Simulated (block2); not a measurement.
# AlH (SMILES [AlH]) at DMRG/6-31G(d,p) (spherical functions)

Aim: the energy change on altering one bond length of AlH at DMRG/6-31G** (spherical functions), from 2 runs. 

The calculation is run with block2 0.5.4.

3 further runs of the same task are left out: 3 set aside as unsound or not needed.

### 1 The system as given

AlH has 2 atoms, charge 0, and is taken as a singlet. SMILES: `[AlH]`. Geometry: relaxed at PBE0-D4/def2-TZVP.

Bond lengths: Al1–H2 1.665 Å.

### 2 The energy at DMRG/6-31G(d,p) (spherical functions)

File prepare.py:

```python
import numpy as np
from pyscf import ao2mo, cc, dft, gto, lo, mcscf, mp, scf
from pyscf.tools import fcidump

mol = gto.M(atom="""
Al
H 1 1.66475
""", basis="6-31g**", charge=0, spin=0, verbose=3, max_memory=2000)
print("nao                            = %d" % (mol.nao))
mf = scf.RHF(mol)
mf.conv_tol = 1e-10
mf.max_cycle = 200
mf.kernel()
if not mf.converged:
    mf = mf.newton().run(mf.mo_coeff, mf.mo_occ)
print(f"SCF energy                     = {mf.e_tot:.10f}")
# single-reference ladder for comparison
ref = mf
pt = mp.MP2(ref, frozen=5).run()
mycc = cc.CCSD(ref, frozen=5)
mycc.max_cycle = 150
mycc.kernel()
print("E(MP2)                         = %.10f" % (pt.e_tot))
if mycc.converged:
    print("E(CCSD)                        = %.10f" % (mycc.e_tot))
    print("CCSD(T) total energy           = %.10f" % (mycc.e_tot + mycc.ccsd_t()))
    print("T1 diagnostic                  = %.4f" % (mycc.get_t1_diagnostic()))
# a few density functionals on the same geometry and basis
ks = dft.RKS(mol, xc="m062x").set(conv_tol=1e-9, verbose=3).run()
if ks.converged:
    print(f"E(M06-2X)                      = {ks.e_tot:.8f}")
ks = dft.RKS(mol, xc="pbe").set(conv_tol=1e-9, verbose=3).run()
if ks.converged:
    print("E(PBE)                         = %.8f" % (ks.e_tot))
ks = dft.RKS(mol, xc="pbe0").set(conv_tol=1e-9, verbose=3).run()
if ks.converged:
    print("E(PBE0)                        = %.8f" % (ks.e_tot))
ks = dft.RKS(mol, xc="camb3lyp").set(conv_tol=1e-9, verbose=3).run()
if ks.converged:
    print("E(CAM-B3LYP)                   = %.8f" % (ks.e_tot))
# split localisation
mo = mf.mo_coeff.copy()
for a, b in ((5, 7), (7, 23)):
    if b - a > 1:
        mo[:, a:b] = lo.PM(mol, mo[:, a:b]).kernel()
mf.mo_coeff = mo
# write the integrals of the correlated orbitals
cas = mcscf.CASCI(mf, 18, 4)
h1, ecore = cas.get_h1eff()
fcidump.from_integrals("FCIDUMP", h1, cas.get_h2eff(), 18, 4, nuc=ecore, ms=0)
# FCI check
ci = mcscf.CASCI(mf, 18, (2, 2))
ci.fix_spin_(ss=0)
ci.fcisolver.conv_tol = 1e-10
ci.fcisolver.max_cycle = 200
ci.kernel()
print(f"E(FCI)                         = {ci.e_tot:.10f}")
```

File dmrg.conf:

```
sym c1
orbitals FCIDUMP
nelec 4
spin 0
irrep 1
occ 2 2 0 0 0 0 0 0 0 0 0 0 0 0 0 0 0 0
cbias 0.3
schedule
0 100 1E-08 1E-03
3 200 1E-08 1E-04
7 400 1E-08 1E-04
11 800 1E-08 1E-05
14 800 1E-09 0.0
end
maxiter 20
sweep_tol 1E-07
gaopt default
mem 1g
num_thrds 1
prefix ./tmp
outputlevel 2
onepdm
```

The run is started by

```console
$ python prepare.py && block2main dmrg.conf
```

Output:

```text
$ python prepare.py
nao                            = 23
converged SCF energy = -242.438124142033
SCF energy                     = -242.4381241420
E(RMP2) = -242.486072751045  E_corr = -0.0479486090118424
E(SCS-RMP2) = -242.493816253665  E_corr = -0.0556921116317853
E(CCSD) = -242.5056967876901  E_corr = -0.06757264565725668
E(MP2)                         = -242.4860727510
E(CCSD)                        = -242.5056967877
CCSD(T) correction = -0.000853008082033373
CCSD(T) total energy           = -242.5065497958
T1 diagnostic                  = 0.0160
converged SCF energy = -242.932723925772
E(M06-2X)                      = -242.93272393
converged SCF energy = -242.813710035495
E(PBE)                         = -242.81371004
converged SCF energy = -242.838330703984
E(PBE0)                        = -242.83833070
converged SCF energy = -242.958355017269
E(CAM-B3LYP)                   = -242.95835502
CASCI E = -242.506859005118  E(CI) = -3.48380021090659  S^2 = 0.0000000
E(FCI)                         = -242.5068590051

$ block2main dmrg.conf

********************************** INPUT START **********************************
sym                                                             c1
orbitals                                                   FCIDUMP
nelec                                                            4
spin                                                             0
irrep                                                            1
occ                            2 2 0 0 0 0 0 0 0 0 0 0 0 0 0 0 0 0
cbias                                                          0.3
maxiter                                                         20
sweep_tol                                                    1E-07
gaopt                                                      default
mem                                                             1g
num_thrds                                                        1
prefix                                                       ./tmp
outputlevel                                                      2
onepdm
schedule                  Sweep   0-   2 : Mmps =   100 Noise =     0.001 DavTol =     1e-08
                          Sweep   3-   6 : Mmps =   200 Noise =    0.0001 DavTol =     1e-08
                          Sweep   7-  10 : Mmps =   400 Noise =    0.0001 DavTol =     1e-08
                          Sweep  11-  13 : Mmps =   800 Noise =     1e-05 DavTol =     1e-08
                          Sweep  14-  19 : Mmps =   800 Noise =         0 DavTol =     1e-09
********************************** INPUT END   **********************************

SPIN ADAPTED - REAL DOMAIN - DOUBLE PREC
qc mpo type =  QCTypes.Conventional
 UseMainStack = 0 MinDiskUsage = 1 MinMemUsage = 0 IBuf = 0 OBuf = 0
 FPCompression: prec = 1.00e-16 chunk = 1024
 IMain = 0 B / 66.8 MB DMain = 0 B / 343 MB ISeco = 0 B / 28.6 MB DSeco = 0 B / 515 MB
 OpenMP = 1 TBB = 0 BLIS = 0 MKL = NONE  SeqType = Tasked AlignType = None MKLIntLen = 4
 THREADING = 2 layers : Global | Operator BatchedGEMM
 NUMBER : Global = 1 Operator = 1 Quanta = 0 MKL = 1
 COMPLEX = 1 SINGLE-PREC = 1 KSYMM = 0
using gaopt reorder =  [ 6  7  5 11  3 12  2  1  9 10 13  8  4  0 14 17 16 15]
read integral finished 3.6491336920298636
integral sym error =            0
MinMPOMemUsage =  False
MPS =  CCRRRRRRRRRRRRRRRR 0 2 < N=4 S=0 PG=0 >
GS INIT MPS BOND DIMS =       1     3    10    22    36    45    56    69    84   101    84    69    56    45    36    22    10     3     1
pre-mpo memory usage =  156 MB
build mpo start ...
build mpo finished ... Tread = 0.000 Twrite = 0.000 T = 0.040
simpl mpo start ...
simpl mpo finished ... Tread = 0.000 Twrite = 0.000 T = 0.146
GS MPO BOND DIMS =      23    30    41    56    75    98   125   156   191   156   125    98    75    56    41    30    23     1
build 1pdm mpo 3.883791072294116
build identity mpo 3.8858817289583385
memory usage =  200 MB
para mpo finished 3.8868400710634887
Environment initialization | Nsites =    18 | Center =     0
 INIT-R <-- Site =   15 ..  Bmem =   376 B Rmem =   376 B T = 0.00
 INIT-R <-- Site =   14 ..  Bmem = 4.23 KB Rmem = 4.23 KB T = 0.00
 INIT-R <-- Site =   13 ..  Bmem = 40.5 KB Rmem = 30.9 KB T = 0.00
 INIT-R <-- Site =   12 ..  Bmem =  241 KB Rmem =  114 KB T = 0.00
 INIT-R <-- Site =   11 ..  Bmem =  825 KB Rmem =  222 KB T = 0.01
 INIT-R <-- Site =   10 ..  Bmem = 1.67 MB Rmem =  446 KB T = 0.01
 INIT-R <-- Site =    9 ..  Bmem = 3.33 MB Rmem =  894 KB T = 0.02
 INIT-R <-- Site =    8 ..  Bmem = 6.35 MB Rmem = 4.00 MB T = 0.08
 INIT-R <-- Site =    7 ..  Bmem = 11.5 MB Rmem = 3.17 MB T = 0.04
 INIT-R <-- Site =    6 ..  Bmem = 14.0 MB Rmem = 1.70 MB T = 0.03
 INIT-R <-- Site =    5 ..  Bmem = 8.07 MB Rmem =  894 KB T = 0.02
 INIT-R <-- Site =    4 ..  Bmem = 4.52 MB Rmem =  446 KB T = 0.01
 INIT-R <-- Site =    3 ..  Bmem = 2.47 MB Rmem =  222 KB T = 0.01
 INIT-R <-- Site =    2 ..  Bmem = 1.33 MB Rmem =  114 KB T = 0.01
 INIT-R <-- Site =    1 ..  Bmem =  741 KB Rmem = 30.9 KB T = 0.00
 INIT-R <-- Site =    0 ..  Bmem =  204 KB Rmem = 4.23 KB T = 0.00
Time init sweep =        0.255 | MaxBmem = 14.0 MB | MaxRmem = 1.70 MB
 | Tread = 0.000 | Twrite = 0.021 | Tfpread = 0.000 | Tfpwrite = 0.018 | data = 11.4 MB | cpsd = 8.78 MB | Tasync = 0.000

env init finished 4.144704297184944

[... 3 lines left out ...]
 --> Site =    2-   3 .. Mmps =   27 Ndav =  42 E =   -241.2303866927 Error = 0.00e+00 FLOPS = 9.34e+08 Tdav = 0.03 T = 0.04
[... 8 lines left out ...]
 --> Site =   11-  12 .. Mmps =  100 Ndav =  17 E =   -242.5061274815 Error = 1.11e-08 FLOPS = 2.64e+09 Tdav = 0.12 T = 0.16
[... 17 lines left out ...]
 <-- Site =   13-  14 .. Mmps =   58 Ndav =   1 E =   -242.5067515187 Error = 9.74e-15 FLOPS = 1.76e+09 Tdav = 0.00 T = 0.02
[... 8 lines left out ...]
 <-- Site =    4-   5 .. Mmps =  100 Ndav =   3 E =   -242.5068584496 Error = 1.08e-08 FLOPS = 2.35e+09 Tdav = 0.01 T = 0.04
[... 17 lines left out ...]
 --> Site =    4-   5 .. Mmps =   99 Ndav =   2 E =   -242.5068584517 Error = 1.45e-14 FLOPS = 2.29e+09 Tdav = 0.01 T = 0.03
[... 8 lines left out ...]
 --> Site =   13-  14 .. Mmps =  100 Ndav =   1 E =   -242.5068588172 Error = 5.50e-09 FLOPS = 1.86e+09 Tdav = 0.00 T = 0.03
[... 17 lines left out ...]
 <-- Site =   11-  12 .. Mmps =  144 Ndav =   2 E =   -242.5068588337 Error = 2.30e-14 FLOPS = 2.86e+09 Tdav = 0.02 T = 0.06
[... 8 lines left out ...]
 <-- Site =    2-   3 .. Mmps =  112 Ndav =   1 E =   -242.5068590009 Error = 2.94e-14 FLOPS = 1.47e+09 Tdav = 0.00 T = 0.06
[... 17 lines left out ...]
 --> Site =    6-   7 .. Mmps =  174 Ndav =   1 E =   -242.5068590009 Error = 4.58e-14 FLOPS = 3.03e+09 Tdav = 0.03 T = 0.14
[... 8 lines left out ...]
 --> Site =   15-  16 .. Mmps =   52 Ndav =   1 E =   -242.5068590010 Error = 2.40e-14 FLOPS = 1.08e+09 Tdav = 0.00 T = 0.02
[... 17 lines left out ...]
 <-- Site =    9-  10 .. Mmps =  200 Ndav =   1 E =   -242.5068590010 Error = 1.44e-13 FLOPS = 3.20e+09 Tdav = 0.05 T = 0.23
[... 8 lines left out ...]
 <-- Site =    0-   1 .. Mmps =   12 Ndav =   1 E =   -242.5068590009 Error = 1.72e-15 FLOPS = 6.19e+08 Tdav = 0.00 T = 0.01
[... 17 lines left out ...]
 --> Site =    8-   9 .. Mmps =  200 Ndav =   1 E =   -242.5068590009 Error = 5.29e-12 FLOPS = 3.35e+09 Tdav = 0.06 T = 0.30
[... 17 lines left out ...]
 <-- Site =   16-  17 .. Mmps =    3 Ndav =   1 E =   -242.5068590009 Error = 0.00e+00 FLOPS = 4.89e+08 Tdav = 0.00 T = 0.00
[... 8 lines left out ...]
 <-- Site =    7-   8 .. Mmps =  250 Ndav =   1 E =   -242.5068590009 Error = 9.43e-14 FLOPS = 3.13e+09 Tdav = 0.05 T = 0.36
[... 17 lines left out ...]
 --> Site =    1-   2 .. Mmps =   10 Ndav =   1 E =   -242.5068590009 Error = 0.00e+00 FLOPS = 1.01e+09 Tdav = 0.00 T = 0.01
[... 8 lines left out ...]
 --> Site =   10-  11 .. Mmps =  251 Ndav =   1 E =   -242.5068590009 Error = 7.06e-14 FLOPS = 2.99e+09 Tdav = 0.04 T = 0.33
[... 17 lines left out ...]
 <-- Site =   14-  15 .. Mmps =   27 Ndav =   1 E =   -242.5068590009 Error = 0.00e+00 FLOPS = 1.53e+09 Tdav = 0.00 T = 0.02
[... 8 lines left out ...]
 <-- Site =    5-   6 .. Mmps =  254 Ndav =   1 E =   -242.5068590009 Error = 3.75e-14 FLOPS = 2.66e+09 Tdav = 0.03 T = 0.31
[... 17 lines left out ...]
 --> Site =    3-   4 .. Mmps =   55 Ndav =   1 E =   -242.5068590009 Error = 9.22e-15 FLOPS = 1.99e+09 Tdav = 0.01 T = 0.04
[... 8 lines left out ...]
 --> Site =   12-  13 .. Mmps =  211 Ndav =   1 E =   -242.5068590009 Error = 5.39e-14 FLOPS = 2.33e+09 Tdav = 0.02 T = 0.20
[... 17 lines left out ...]
 <-- Site =   12-  13 .. Mmps =   92 Ndav =   1 E =   -242.5068590009 Error = 2.96e-14 FLOPS = 2.41e+09 Tdav = 0.02 T = 0.07
[... 8 lines left out ...]
 <-- Site =    3-   4 .. Mmps =  159 Ndav =   1 E =   -242.5068590009 Error = 4.51e-14 FLOPS = 1.84e+09 Tdav = 0.01 T = 0.13
[... 17 lines left out ...]
 --> Site =    5-   6 .. Mmps =  130 Ndav =   1 E =   -242.5068590009 Error = 3.58e-14 FLOPS = 2.71e+09 Tdav = 0.03 T = 0.12
[... 8 lines left out ...]
 --> Site =   14-  15 .. Mmps =   92 Ndav =   1 E =   -242.5068590009 Error = 3.18e-14 FLOPS = 1.49e+09 Tdav = 0.00 T = 0.05
[... 17 lines left out ...]
 <-- Site =   10-  11 .. Mmps =  158 Ndav =   1 E =   -242.5068590009 Error = 7.95e-14 FLOPS = 2.96e+09 Tdav = 0.04 T = 0.15
[... 8 lines left out ...]
 <-- Site =    1-   2 .. Mmps =   53 Ndav =   1 E =   -242.5068590009 Error = 1.97e-14 FLOPS = 1.05e+09 Tdav = 0.00 T = 0.02
[... 17 lines left out ...]
 --> Site =    7-   8 .. Mmps =   81 Ndav =   1 E =   -242.5068590048 Error = 1.44e-14 FLOPS = 2.97e+09 Tdav = 0.04 T = 0.14
[... 3 lines left out ...]
 --> Site =   11-  12 .. Mmps =   56 Ndav =   1 E =   -242.5068590048 Error = 5.87e-18 FLOPS = 2.75e+09 Tdav = 0.01 T = 0.04
 --> Site =   12-  13 .. Mmps =   45 Ndav =   1 E =   -242.5068590048 Error = 1.37e-17 FLOPS = 2.24e+09 Tdav = 0.00 T = 0.02
 --> Site =   13-  14 .. Mmps =   36 Ndav =   1 E =   -242.5068590048 Error = 1.07e-17 FLOPS = 1.61e+09 Tdav = 0.00 T = 0.01
 --> Site =   14-  15 .. Mmps =   22 Ndav =   1 E =   -242.5068590048 Error = 7.54e-19 FLOPS = 9.68e+08 Tdav = 0.00 T = 0.01
 --> Site =   15-  16 .. Mmps =   10 Ndav =   1 E =   -242.5068590048 Error = 5.35e-19 FLOPS = 3.27e+08 Tdav = 0.00 T = 0.01
 --> Site =   16-  17 .. Mmps =    3 Ndav =   1 E =   -242.5068590048 Error = 2.61e-19 FLOPS = 4.68e+07 Tdav = 0.00 T = 0.00
[... 8 lines left out ...]
Final canonical form =  LLLLLLLLLLLLLLLLLC 16
DMRG Energy = -242.506859004824804
npdm string = ['(C+D)0']

Build NPDM MPO | Nsites =    18 | Nmaxops =  2 | SymbolFree = T | Cutoff = 0.00e+00
 Site =     0 /    18 .. L =        4 R =        1 M =            0 Tmid = 0.000 T = 0.000
 Site =     1 /    18 .. L =        4 R =       35 M =           35 Tmid = 0.000 T = 0.000
 Site =     2 /    18 .. L =        4 R =       33 M =           33 Tmid = 0.000 T = 0.000
 Site =     3 /    18 .. L =        4 R =       31 M =           31 Tmid = 0.000 T = 0.000
 Site =     4 /    18 .. L =        4 R =       29 M =           29 Tmid = 0.000 T = 0.000
 Site =     5 /    18 .. L =        4 R =       27 M =           27 Tmid = 0.000 T = 0.000
 Site =     6 /    18 .. L =        4 R =       25 M =           25 Tmid = 0.000 T = 0.000
 Site =     7 /    18 .. L =        4 R =       23 M =           23 Tmid = 0.000 T = 0.000
 Site =     8 /    18 .. L =        4 R =       21 M =           21 Tmid = 0.000 T = 0.000
 Site =     9 /    18 .. L =        4 R =       19 M =           19 Tmid = 0.000 T = 0.000
 Site =    10 /    18 .. L =        4 R =       17 M =           17 Tmid = 0.000 T = 0.000
 Site =    11 /    18 .. L =        4 R =       15 M =           15 Tmid = 0.000 T = 0.000
 Site =    12 /    18 .. L =        4 R =       13 M =           13 Tmid = 0.000 T = 0.000
 Site =    13 /    18 .. L =        4 R =       11 M =           11 Tmid = 0.000 T = 0.000
 Site =    14 /    18 .. L =        4 R =        9 M =            9 Tmid = 0.000 T = 0.000
 Site =    15 /    18 .. L =        4 R =        7 M =            7 Tmid = 0.000 T = 0.000
 Site =    16 /    18 .. L =        4 R =        5 M =            5 Tmid = 0.000 T = 0.000
 Site =    17 /    18 .. L =        1 R =        4 M =            4 Tmid = 0.000 T = 0.000
Ttotal =      0.001

Environment initialization | Nsites =    18 | Center =    16
 INIT-L --> Site =    1 ..  Bmem =    80 B Rmem =    80 B T = 0.00
 INIT-L --> Site =    2 ..  Bmem =    80 B Rmem =   640 B T = 0.00
 INIT-L --> Site =    3 ..  Bmem =   640 B Rmem = 3.59 KB T = 0.00
 INIT-L --> Site =    4 ..  Bmem = 3.59 KB Rmem = 9.56 KB T = 0.00
 INIT-L --> Site =    5 ..  Bmem = 9.56 KB Rmem = 15.5 KB T = 0.00
 INIT-L --> Site =    6 ..  Bmem = 15.5 KB Rmem = 23.7 KB T = 0.00
 INIT-L --> Site =    7 ..  Bmem = 23.7 KB Rmem = 35.9 KB T = 0.00
 INIT-L --> Site =    8 ..  Bmem = 35.9 KB Rmem = 49.7 KB T = 0.00
 INIT-L --> Site =    9 ..  Bmem = 49.7 KB Rmem = 61.6 KB T = 0.00
 INIT-L --> Site =   10 ..  Bmem = 61.6 KB Rmem = 52.2 KB T = 0.00
 INIT-L --> Site =   11 ..  Bmem = 52.2 KB Rmem = 35.9 KB T = 0.00
 INIT-L --> Site =   12 ..  Bmem = 35.9 KB Rmem = 23.7 KB T = 0.00
 INIT-L --> Site =   13 ..  Bmem = 23.7 KB Rmem = 15.5 KB T = 0.00
 INIT-L --> Site =   14 ..  Bmem = 15.5 KB Rmem = 10.2 KB T = 0.00
 INIT-L --> Site =   15 ..  Bmem = 10.2 KB Rmem = 3.59 KB T = 0.00
 INIT-L --> Site =   16 ..  Bmem = 3.59 KB Rmem =   640 B T = 0.00
Time init sweep =        0.011 | MaxBmem = 61.6 KB | MaxRmem = 52.2 KB
 | Tread = 0.000 | Twrite = 0.003 | Tfpread = 0.000 | Tfpwrite = 0.001 | data = 342 KB | cpsd = 203 KB | Tasync = 0.000

Expectation | Direction = backward | BRA bond dimension =  266 | KET bond dimension =  266
 <-- Site =   16-  17 .. Nterms =            4 Error =  0.000000000000/ 0.000000000000 FLOPS = 2.19e+06 Tmult = 0.00 T = 0.00
 <-- Site =   15-  16 .. Nterms =            5 Error =  0.000000000000/ 0.000000000000 FLOPS = 3.75e+07 Tmult = 0.00 T = 0.00
 <-- Site =   14-  15 .. Nterms =            7 Error =  0.000000000000/ 0.000000000000 FLOPS = 2.00e+08 Tmult = 0.00 T = 0.00
 <-- Site =   13-  14 .. Nterms =            9 Error =  0.000000000000/ 0.000000000000 FLOPS = 4.64e+08 Tmult = 0.00 T = 0.00
 <-- Site =   12-  13 .. Nterms =           11 Error =  0.000000000000/ 0.000000000000 FLOPS = 7.99e+08 Tmult = 0.00 T = 0.00
 <-- Site =   11-  12 .. Nterms =           13 Error =  0.000000000000/ 0.000000000000 FLOPS = 1.10e+09 Tmult = 0.00 T = 0.00
 <-- Site =   10-  11 .. Nterms =           15 Error =  0.000000000000/ 0.000000000000 FLOPS = 1.54e+09 Tmult = 0.00 T = 0.01
 <-- Site =    9-  10 .. Nterms =           17 Error =  0.000000000000/ 0.000000000000 FLOPS = 2.02e+09 Tmult = 0.00 T = 0.01
 <-- Site =    8-   9 .. Nterms =           19 Error =  0.000000000000/ 0.000000000000 FLOPS = 2.12e+09 Tmult = 0.00 T = 0.01
 <-- Site =    7-   8 .. Nterms =           21 Error =  0.000000000000/ 0.000000000000 FLOPS = 1.68e+09 Tmult = 0.00 T = 0.02
 <-- Site =    6-   7 .. Nterms =           23 Error =  0.000000000000/ 0.000000000000 FLOPS = 1.78e+09 Tmult = 0.00 T = 0.02
 <-- Site =    5-   6 .. Nterms =           25 Error =  0.000000000000/ 0.000000000000 FLOPS = 1.57e+09 Tmult = 0.00 T = 0.02
 <-- Site =    4-   5 .. Nterms =           27 Error =  0.000000000000/ 0.000000000000 FLOPS = 1.14e+09 Tmult = 0.00 T = 0.01
 <-- Site =    3-   4 .. Nterms =           29 Error =  0.000000000000/ 0.000000000000 FLOPS = 1.03e+09 Tmult = 0.00 T = 0.01
 <-- Site =    2-   3 .. Nterms =           31 Error =  0.000000000000/ 0.000000000000 FLOPS = 8.37e+08 Tmult = 0.00 T = 0.01
 <-- Site =    1-   2 .. Nterms =           33 Error =  0.000000000000/ 0.000000000000 FLOPS = 5.03e+08 Tmult = 0.00 T = 0.01
 <-- Site =    0-   1 .. Nterms =           35 Error =  0.000000000000/ 0.000000000000 FLOPS = 2.08e+08 Tmult = 0.00 T = 0.00
Time elapsed =      0.138
Time sweep =        0.138 | 11.5 MFLOP/SWP
 | Dmem = 668 KB (5%) | Imem = 4.58 KB (92%) | Hmem = 4.16 MB | Wmem = 39.1 KB | MaxBmem = 615 KB | MaxRmem = 629 KB
 | Tread = 0.008 | Twrite = 0.009 | Tfpread = 0.006 | Tfpwrite = 0.007 | data = 4.48 MB | cpsd = 3.46 MB | Tasync = 0.000
 | Trot = 0.040 | Tctr = 0.001 | Tint = 0.000 | Tmid = 0.000 | Tdctr = 0.000 | Tdiag = 0.001 | Tinfo = 0.005
 | Teff = 0.019 | Texpt = 0.009 | Tblk = 0.071 | Tmve = 0.065

NPDM Sorting | Nsites =    18 | Nmaxops =  2 | DotSite = 2 | SymbolFree = T | Compressed = T | LowMem = F | Mem = 2.53 KB
 Site =     0 ..  T = 0.000
 Site =     1 ..  T = 0.000
 Site =     2 ..  T = 0.000
 Site =     3 ..  T = 0.000
 Site =     4 ..  T = 0.000
 Site =     5 ..  T = 0.000
 Site =     6 ..  T = 0.000
 Site =     7 ..  T = 0.000
 Site =     8 ..  T = 0.000
 Site =     9 ..  T = 0.000
 Site =    10 ..  T = 0.000
 Site =    11 ..  T = 0.000
 Site =    12 ..  T = 0.000
 Site =    13 ..  T = 0.000
 Site =    14 ..  T = 0.000
 Site =    15 ..  T = 0.000
 Site =    16 ..  T = 0.000
Ttotal =      0.001

DMRG OCC =   1.959 1.880 0.046 0.046 0.030 0.004 0.002 0.002 0.005 0.006 0.006 0.000 0.002 0.004 0.004 0.001 0.001 0.002
```

Wall time 42 s (1 thread of Arm Neoverse V1, shared host); peak memory 0.27 GiB.

(Part 1 of 2 ends here.)
